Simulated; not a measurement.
in.yaml

```yaml
crystal:
  periodic: [false, false, false]
  atoms:
    - {symbol: Ti, position_ang: [-0.014158, 0.000000, 0.843664]}
    - {symbol: Si, position_ang: [0.070970, 0.000000, -1.313265]}
    - {symbol: H, position_ang: [-0.411098, 1.287194, -0.395178]}
    - {symbol: H, position_ang: [-0.482980, 0.000001, -2.682032]}
    - {symbol: H, position_ang: [-0.411099, -1.287194, -0.395179]}
basis:
  gaussian: {orbitals: STO-3G}
total_charge: 1
magnetization: {spin_polarized: false, initial_magnetization: 2}
correlation: {method: fic_nevpt4_sd, electrons: outside_noble_gas, active_space: {window: {electrons: 8, orbitals: 6}}}
```

```sh
$ dft run in.yaml --threads 1 --pin off --events-out ev --progress --plain --max-ram 2393MiB
```

Output:

```
379 factors; integrals over basis functions are off by at most 1.6e-4 eV
mean field evaluation 1: about -30657.3822 eV, gradient 2.2e1 eV
mean field evaluation 2: about -30657.4060 eV, gradient 2.1e1 eV
mean field evaluation 4: about -30660.6690 eV, gradient 2.0e0 eV
mean field evaluation 8: about -30660.7939 eV, gradient 1.3e-2 eV
mean field evaluation 16: about -30660.0548 eV, gradient 1.6e-1 eV
mean field evaluation 32: about -30660.7917 eV, gradient 2.8e-1 eV
mean field evaluation 64: about -30657.3822 eV, gradient 2.2e1 eV
mean field -30660.79305152 eV, -1126.7633620115 hartree, gradient 2.3e-6 eV, S^2 2.000000; 11 other end points of the search recorded, 0 dependent functions left out
reference -30660.79305152 eV, -1126.7633620115 hartree; 20, 18 occupied and 10, 12 virtual orbitals, 379 factors
state -30661.41489426 eV, -1126.7862143107 hartree
state -30661.41489426 eV, -1126.7862143107 hartree; corrected -30663.70921790 eV, -1126.8705291494 hartree
Total energy: -30663.70921790 eV, -1126.8705291494 hartree
```

Natural occupations: 1.9997 1.9992 1.9194 1.0007 0.9985 0.0826.

Ran on 1 thread of Arm Neoverse V2, shared host: 1.8 s wall, 0.09 GiB peak host memory.
